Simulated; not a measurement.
Worked example: correlation energy of H$_{2}$B–B, singlet

Geometry: a point of a stretch scan, not a stationary point.

```yaml
atoms:
  - { symbol: B, position_ang: [0.0000, -0.0358, 0.7311] }
  - { symbol: B, position_ang: [0.0000, -0.0358, -1.0314] }
  - { symbol: H, position_ang: [0.0000, 1.8278, 1.8660] }
  - { symbol: H, position_ang: [0.0000, -1.0598, 1.3547] }
```

Basis 6-31G. Only valence electrons are correlated (noble-gas cores frozen), which leaves 8 electrons in 20 orbitals. Prefix R: restricted or restricted open-shell reference.

Full CI is exact within this basis and frozen core; it isn't the basis-set limit.

Runs differ by some tens of microhartree through their thresholds, so steps under 0.03 kcal/mol mean nothing.

```csv
level,total energy (hartree)
RHF,-50.200919
RMP2,-50.296206
RCCSD,-50.347425
RCCSD(T),-50.352003
RCCSDT,-50.353439
RCCSDT(Q),-50.353554
RCCSDTQ,-50.353626
full CI,-50.353634
```

Problem. What is the correlation energy at full CI, and what share of it do RMP2 and RCCSDT recover?

Solution. E(corr) = -50.353634 − (-50.200919) = -0.152715 hartree = -4.156 eV. RMP2: -0.095287 / -0.152715 = 62.40 %. RCCSDT: -0.152520 / -0.152715 = 99.87 %.

Problem. By how many kcal/mol does RCCSD(T) miss full CI (1 hartree = 627.509 kcal/mol), and which steps make up the rest?

Solution. -50.352003 − (-50.353634) = 0.001631 hartree = 1.02 kcal/mol. Steps: RCCSDT − RCCSD(T) = -0.90, RCCSDT(Q) − RCCSDT = -0.07, RCCSDTQ − RCCSDT(Q) = -0.05, full CI − RCCSDTQ = -0.01 kcal/mol. With more than one leading determinant such errors change with state and geometry, and needn't cancel in differences.

Time and hardware: 23 timed runs behind this (inputs of 4 atoms) needed 0.55 s to 3.2 min of wall time each (median 7.5 s), on one thread of Arm Neoverse N1. For example: CCSD(T)/6-31G (2 runs), 1.3 to 8.5 s each; CCSDT(Q)/6-31G (2 runs), 2.7 to 17 s each; CCSDTQ/6-31G, 30 s. Launch command: `dft run in.yaml --threads 1 --pin off --events-out ev --progress --plain --max-ram 2393MiB`. The times give a sense of scale, and aren't a controlled comparison. The hosts were shared, so the times are rough. The program was a development build.
